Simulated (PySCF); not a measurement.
# One shape, several levels: C6H14 (hexane)

Aim: a comparison of 6 runs (HF/STO-3G, HF/3-21G, CAM-B3LYP/6-31G*, M06-L/6-31G*, TPSS/6-31G*, wB97X/6-31G*) of C6H14 (hexane). 

The calculation is run with PySCF 2.14.0.

1 further run of the same task is left out (set aside as unsound or not needed).

## Step 1: The system as given

The species is C6H14 (20 atoms), meant as a singlet with charge 0. As SMILES, `CCCCCC`. The C4–H14 distance was set to 1.640 Å, away from the relaxed value. At this shape a bond of the SMILES string is far longer than usual.

Some bond lengths: C1–C2 1.524 Å, C2–C3 1.529 Å, C3–C4 1.528 Å, C4–C5 1.529 Å, C5–C6 1.524 Å, C1–H7 1.087 Å, C1–H8 1.088 Å, C1–H9 1.088 Å, C2–H10 1.093 Å, C2–H11 1.093 Å, C3–H12 1.091 Å, C3–H13 1.093 Å, C4–H15 1.091 Å, C5–H16 1.093 Å, C5–H17 1.093 Å, C6–H18 1.087 Å. Some angles: C1–C2–C3 113.2°, C2–C3–C4 113.0°, C3–C4–C5 113.1°, C4–C5–C6 113.1°, C1–C2–H10 108.8°, C1–C2–H11 109.4°, C3–C2–H10 108.5°, C3–C2–H11 109.3°, C2–C1–H7 111.0°, C2–C1–H8 110.3°. A long bond or contact: C4–H14 1.640 Å.

## Step 2: The energy at HF/STO-3G (run 1)

The input, input.py:

```python
from pyscf import gto

system = gto.M(
    atom=[
    ('C', (-1.716568, -1.766671, -0.848341)),
    ('C', (-0.312798, -1.850801, -0.260391)),
    ('C', (0.536582, -0.612851, -0.552321)),
    ('C', (0.034632, 0.639559, 0.164389)),
    ('C', (0.999282, 1.820629, 0.053959)),
    ('C', (1.120642, 2.364179, -1.365141)),
    ('H', (-2.282698, -0.958901, -0.392251)),
    ('H', (-2.254798, -2.696241, -0.676391)),
    ('H', (-1.669298, -1.591971, -1.921201)),
    ('H', (0.191732, -2.725131, -0.679001)),
    ('H', (-0.380598, -1.995891, 0.820459)),
    ('H', (0.551312, -0.442171, -1.630091)),
    ('H', (1.562712, -0.810701, -0.231701)),
    ('H', (-0.179090, 0.285240, 1.751330)),
    ('H', (-0.933128, 0.936489, -0.243331)),
    ('H', (0.645282, 2.621469, 0.708079)),
    ('H', (1.985822, 1.515929, 0.411559)),
    ('H', (1.557872, 1.624289, -2.030091)),
    ('H', (0.141662, 2.639899, -1.751761)),
    ('H', (1.755062, 3.247699, -1.378581)),
],
    spin=0,
    verbose=3,
    basis='sto-3g',
    max_memory=1860,
    charge=0,
)

calc0 = system.RHF()
calc0.conv_tol = 1e-10
calc0.kernel()
if not calc0.converged:
    calc0 = calc0.newton().run(calc0.mo_coeff, calc0.mo_occ)

e_final = calc0.e_tot
print('E(%s) = %.9f' % ('HF', e_final))
```

The run is started by

```bash
$ OMP_NUM_THREADS=1 python input.py
```

The log of the run:

```text
converged SCF energy = -232.501245789536
E(HF) = -232.501245790
```

Run time: 1.5 s. Hardware: 1 thread of Intel Xeon at 2.70GHz, shared host; peak memory 0.12 GiB.

## Step 3: A single-point energy at HF/3-21G (run 2)

The input, run.py:

```python
from pyscf import gto

mol = gto.M(
    atom=[
    ('C', (-1.716568, -1.766671, -0.848341)),
    ('C', (-0.312798, -1.850801, -0.260391)),
    ('C', (0.536582, -0.612851, -0.552321)),
    ('C', (0.034632, 0.639559, 0.164389)),
    ('C', (0.999282, 1.820629, 0.053959)),
    ('C', (1.120642, 2.364179, -1.365141)),
    ('H', (-2.282698, -0.958901, -0.392251)),
    ('H', (-2.254798, -2.696241, -0.676391)),
    ('H', (-1.669298, -1.591971, -1.921201)),
    ('H', (0.191732, -2.725131, -0.679001)),
    ('H', (-0.380598, -1.995891, 0.820459)),
    ('H', (0.551312, -0.442171, -1.630091)),
    ('H', (1.562712, -0.810701, -0.231701)),
    ('H', (-0.179090, 0.285240, 1.751330)),
    ('H', (-0.933128, 0.936489, -0.243331)),
    ('H', (0.645282, 2.621469, 0.708079)),
    ('H', (1.985822, 1.515929, 0.411559)),
    ('H', (1.557872, 1.624289, -2.030091)),
    ('H', (0.141662, 2.639899, -1.751761)),
    ('H', (1.755062, 3.247699, -1.378581)),
],
    basis='3-21g',
    verbose=3,
    max_memory=1860,
)

mf = mol.RHF()
mf.conv_tol = 1e-10
mf.kernel()
if not mf.converged:
    mf = mf.newton().run(mf.mo_coeff, mf.mo_occ)

energy = mf.e_tot
print(f'total energy: {energy:.8f} hartree')
```

The run is started by

```bash
$ OMP_NUM_THREADS=1 python run.py
```

The log of the run:

```text
converged SCF energy = -233.986521979436
total energy: -233.98652198 hartree
```

Wall time 1.8 s (1 thread of Intel Xeon at 2.70GHz, shared host); peak memory 0.16 GiB.

## Step 4: The energy at CAM-B3LYP/6-31G(d) (spherical functions) (run 3)

The input, input.py:

```python
from pyscf import gto, dft

mol = gto.M(
    atom='''
C       -1.716568      -1.766671      -0.848341
C       -0.312798      -1.850801      -0.260391
C        0.536582      -0.612851      -0.552321
C        0.034632       0.639559       0.164389
C        0.999282       1.820629       0.053959
C        1.120642       2.364179      -1.365141
H       -2.282698      -0.958901      -0.392251
H       -2.254798      -2.696241      -0.676391
H       -1.669298      -1.591971      -1.921201
H        0.191732      -2.725131      -0.679001
H       -0.380598      -1.995891       0.820459
H        0.551312      -0.442171      -1.630091
H        1.562712      -0.810701      -0.231701
H       -0.179090       0.285240       1.751330
H       -0.933128       0.936489      -0.243331
H        0.645282       2.621469       0.708079
H        1.985822       1.515929       0.411559
H        1.557872       1.624289      -2.030091
H        0.141662       2.639899      -1.751761
H        1.755062       3.247699      -1.378581
''',
    spin=0,
    verbose=3,
    max_memory=1860,
    charge=0,
    basis='6-31g*',
)

calc0 = dft.RKS(mol)
calc0.xc = 'cam-b3lyp'
calc0.conv_tol = 1e-10
calc0.grids.level = 5
calc0.kernel()
if not calc0.converged:
    calc0 = calc0.newton().run(calc0.mo_coeff, calc0.mo_occ)

e_tot = calc0.e_tot
print(f'total energy: {e_tot:.8f} hartree')
```

The run is started by

```bash
$ OMP_NUM_THREADS=1 python input.py
```

The log of the run:

```text
converged SCF energy = -236.846361862456
total energy: -236.84636186 hartree
```

Wall time 87 s (1 thread of Intel Xeon at 2.70GHz, shared host); peak memory 0.63 GiB.

Runs 4 to 5 aren't shown in full; the table further down has their settings and results.

## Step 5: The energy at wB97X/6-31G(d) (spherical functions) (run 6)

The input, input.py:

```python
from pyscf import gto, dft

mol = gto.M(
    atom='''
C     -1.716568    -1.766671    -0.848341
C     -0.312798    -1.850801    -0.260391
C      0.536582    -0.612851    -0.552321
C      0.034632     0.639559     0.164389
C      0.999282     1.820629     0.053959
C      1.120642     2.364179    -1.365141
H     -2.282698    -0.958901    -0.392251
H     -2.254798    -2.696241    -0.676391
H     -1.669298    -1.591971    -1.921201
H      0.191732    -2.725131    -0.679001
H     -0.380598    -1.995891     0.820459
H      0.551312    -0.442171    -1.630091
H      1.562712    -0.810701    -0.231701
H     -0.179090     0.285240     1.751330
H     -0.933128     0.936489    -0.243331
H      0.645282     2.621469     0.708079
H      1.985822     1.515929     0.411559
H      1.557872     1.624289    -2.030091
H      0.141662     2.639899    -1.751761
H      1.755062     3.247699    -1.378581
''',
    max_memory=1860,
    verbose=4,
    charge=0,
    basis='6-31g*',
)

mf = dft.RKS(mol, xc='wb97x')
mf.conv_tol = 1e-10
mf.grids.level = 5
mf.kernel()
if not mf.converged:
    mf = mf.newton().run(mf.mo_coeff, mf.mo_occ)

energy = mf.e_tot
print('Final energy', energy)
```

The run is started by

```bash
$ OMP_NUM_THREADS=1 python input.py
```

The log of the run:

```text
PySCF version 2.14.0

[... 87 lines left out ...]
converged SCF energy = -236.94033751378
Final energy -236.94033751378015
```

It took 79 s on 1 thread of Intel Xeon at 2.70GHz, shared host; peak memory 0.63 GiB.

## Step 6: All runs side by side

```csv
run,level,integration grid,energy (Eh),dipole moment (D),HOMO energy (eV),LUMO energy (eV),wall time
1,HF/STO-3G,–,-232.501246,0.47,-9.01,9.08,1.5 s
2,HF/3-21G,–,-233.986522,0.85,-10.47,4.87,1.8 s
3,CAM-B3LYP/6-31G* (spherical functions),5,-236.846362,0.81,-9.11,1.84,87 s
4,M06-L/6-31G* (spherical functions),5,-236.957111,0.83,-6.94,-0.20,79 s
5,TPSS/6-31G* (spherical functions),5,-237.046927,0.89,-6.73,-0.21,85 s
6,wB97X/6-31G* (spherical functions),5,-236.940338,0.80,-10.17,2.88,79 s
```

## Step 7: What came out

| quantity | value |
| --- | --- |
| run 6: total energy | -236.94034 Eh |
| run 6: dipole moment | 0.80 D |
| run 6: HOMO energy | -10.17 eV |
| run 6: LUMO energy | 2.88 eV |
| run 6: HOMO–LUMO gap | 13.04 eV |

In words: The dipole moment (its size) runs from 0.47 D (HF/STO-3G) to 0.89 D (TPSS/6-31G*). The two ends differ in method and basis. The HOMO–LUMO gap runs from 6.52 eV (TPSS/6-31G*) to 18.09 eV (HF/STO-3G). Totals of different functionals can't be ranked against each other. In run 1 the basis is minimal, so the values are rough. All runs together took 5.5 min, the longest 87 s.
